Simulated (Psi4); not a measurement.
# N2H (SMILES [N]=N): UCCSD/cc-pVTZ (sweep point 6)

Aim: the vertical electron affinity of N2H at UCCSD/cc-pVTZ (sweep point 6), from 2 runs. 

The calculation is run with Psi4 1.11.

2 further runs of the same task are left out: 1 that didn't finish, 1 set aside as unsound or not needed.

## (1) The system as given

N2H: 3 atoms, total charge 0, spin state doublet. As SMILES, `[N]=N`. The shape is that of a PBE0-D4/def2-TZVP optimisation.

Bond lengths: N1–N2 1.165 Å, N2–H3 1.057 Å. Angles: N1–N2–H3 117.5°.

## (2) A single-point energy at UCCSD/cc-pVTZ (sweep point 6)

File calc.dat:

```
memory 1600 mb

molecule system {
  0 2
  N      0.710530    -0.606720     0.326180
  N     -0.268660    -0.217710    -0.170100
  H     -0.441870     0.824430    -0.156080
  symmetry c1
}

set globals {
  basis           cc-pVTZ
  reference       uhf
  puream          true
  scf_type        pk
  num_frozen_docc 2
  maxiter         100
}

e_tot = energy('ccsd')
```

Run with:

```bash
$ psi4 -n 1 calc.dat calc.out
```

calc.out (excerpt; [...] marks lines left out):

```text
[...]
  Running in c1 symmetry.
[...]
  Nuclear repulsion =   27.719687010035415
[...]
  Multiplicity = 2
[...]
  Nalpha       = 8
  Nbeta        = 7
[...]
    Number of basis functions: 74
[...]
   @UHF iter   1:  -109.43038176169772   -7.38138e-01   2.90783e-03 DIIS/ADIIS
[...]
   @UHF iter  19:  -109.46784105828773   -7.88702e-12   7.21596e-09 DIIS
[...]
   @S^2 Observed:                8.465283576E-01
[...]
    Orbital Energies [Eh]
    ---------------------
    Alpha Occupied:
       1A    -15.656767     2A    -15.639184     3A     -1.423528
       4A     -0.910216     5A     -0.712943     6A     -0.634183
       7A     -0.569702     8A     -0.387015
    Alpha Virtual:
       9A      0.140634    10A      0.145999    11A      0.425332
      12A      0.524185    13A      0.568625    14A      0.582575
      15A      0.589285    16A      0.646093    17A      0.732515
      18A      0.752668    19A      0.828867    20A      0.839937
      21A      0.950319    22A      1.023626    23A      1.173714
      24A      1.239132    25A      1.332623    26A      1.433889
[...]
  @UHF Final Energy:  -109.46784105828773
   => Energetics <=
    Nuclear Repulsion Energy =             27.7196870100354147
    One-Electron Energy =                -203.2165240390602605
    Two-Electron Energy =                  66.0289959707371139
    Total Energy =                       -109.4678410582877319
  UHF NO Occupations:
  HONO-2 :    6  A 1.9939331
  HONO-1 :    7  A 1.9605499
[...]
 Multipole Moments:
 ------------------------------------------------------------------------------------
     Multipole            Electronic (a.u.)      Nuclear  (a.u.)        Total (a.u.)
 ------------------------------------------------------------------------------------
 L = 1.  Multiply by 2.5417464519 to convert [e a0] to [Debye]
 Dipole X            :          0.3963989           -0.6278990           -0.2315001
 Dipole Y            :         -0.4009959            1.1239941            0.7229981
 Dipole Z            :          0.0000000            0.0000000            0.0000000
 Magnitude           :                                                    0.7591565
[...]
      * MP2 total energy                      = -109.827172301301260
[...]
      * CCSD total energy                     = -109.847708228388015
[...]
```

Wall time 29 s (1 thread of Intel Xeon at 2.70GHz, shared host); peak memory 0.53 GiB.

## (3) The singlet anion

File calc.dat:

```
memory 1.6 GB

molecule geom {
  -1 1
  N      0.710530    -0.606720     0.326180
  N     -0.268660    -0.217710    -0.170100
  H     -0.441870     0.824430    -0.156080
  units angstrom
  symmetry c1
}

set basis cc-pVTZ
set reference rhf
set puream true
set scf_type pk
set num_frozen_docc 2

energy('ccsd')
```

Run with:

```bash
$ psi4 -i calc.dat -o calc.out -n 1
```

calc.out (excerpt; [...] marks lines left out):

```text
[...]
  Running in c1 symmetry.
[...]
  Nuclear repulsion =   27.719687010035415
[...]
  Multiplicity = 1
[...]
  Nalpha       = 8
  Nbeta        = 8
[...]
    Number of basis functions: 74
[...]
   @RHF iter   1:  -109.27701744195893   -5.84773e-01   5.82387e-03 ADIIS/DIIS
[...]
   @RHF iter  12:  -109.38038446116354   -1.04308e-11   8.63011e-09 DIIS
[...]
    Orbital Energies [Eh]
    ---------------------
    Doubly Occupied:
       1A    -15.300021     2A    -15.237529     3A     -1.045989
       4A     -0.544309     5A     -0.320536     6A     -0.254331
       7A     -0.219834     8A      0.028026
[...]
  @RHF Final Energy:  -109.38038446116354
   => Energetics <=
    Nuclear Repulsion Energy =             27.7196870100354147
    One-Electron Energy =                -208.4110945670515207
    Two-Electron Energy =                  71.3110230958525619
    Total Energy =                       -109.3803844611635441
[...]
 Multipole Moments:
 ------------------------------------------------------------------------------------
     Multipole            Electronic (a.u.)      Nuclear  (a.u.)        Total (a.u.)
 ------------------------------------------------------------------------------------
 L = 1.  Multiply by 2.5417464519 to convert [e a0] to [Debye]
 Dipole X            :          0.4220747           -0.6278990           -0.2058244
 Dipole Y            :         -0.8348712            1.1239941            0.2891229
 Dipole Z            :          0.0000000            0.0000000            0.0000000
 Magnitude           :                                                    0.3549024
[...]
      * MP2 total energy                      = -109.783736658742768
[...]
      * CCSD total energy                     = -109.794288731639895
[...]
```

It took 12 s on 1 thread of Intel Xeon at 2.70GHz, shared host; peak memory 0.51 GiB.

## (4) Outcome

Level: UCCSD/cc-pVTZ (sweep point 6), 2 core orbitals frozen.

| quantity | value |
| --- | --- |
| doublet N2H: total energy | -109.84771 Eh |
| doublet N2H: HOMO energy (Hartree–Fock orbitals) (highest over α and β) | -10.53 eV |
| doublet N2H: LUMO energy (Hartree–Fock orbitals) (lowest over α and β) | 3.41 eV |
| doublet N2H: correlation energy (2 core orbitals frozen) | -379.9 mEh |
| doublet N2H: ⟨S²⟩ of the reference determinant | 0.847 |
| doublet N2H: T1 diagnostic | 0.055 |
| singlet anion: total energy | -109.79429 Eh |
| singlet anion: HOMO energy (Hartree–Fock orbitals) | 0.76 eV |
| singlet anion: LUMO energy (Hartree–Fock orbitals) | 10.47 eV |
| singlet anion: HOMO–LUMO gap (to an unbound level, set by the basis) | 9.71 eV |
| singlet anion: correlation energy (2 core orbitals frozen) | -413.9 mEh |
| singlet anion: T1 diagnostic | 0.027 |
| vertical electron affinity (to the singlet anion) | -1.454 eV |

The anion lies 1.45 eV (140 kJ/mol) above the neutral: the electron isn't bound at this level, and such a value depends on the basis. Without diffuse functions anions come out too high. The T1 diagnostic (doublet N2H) of 0.055 is above the customary mark for such species, so a single reference may not serve. The T1 diagnostic (singlet anion) of 0.027 is above the customary mark for such species, so a single reference may not serve. The HOMO (singlet anion) lies at positive energy, 0.76 eV: the electron is unbound at this level or held by a compact basis; values depend on the basis.
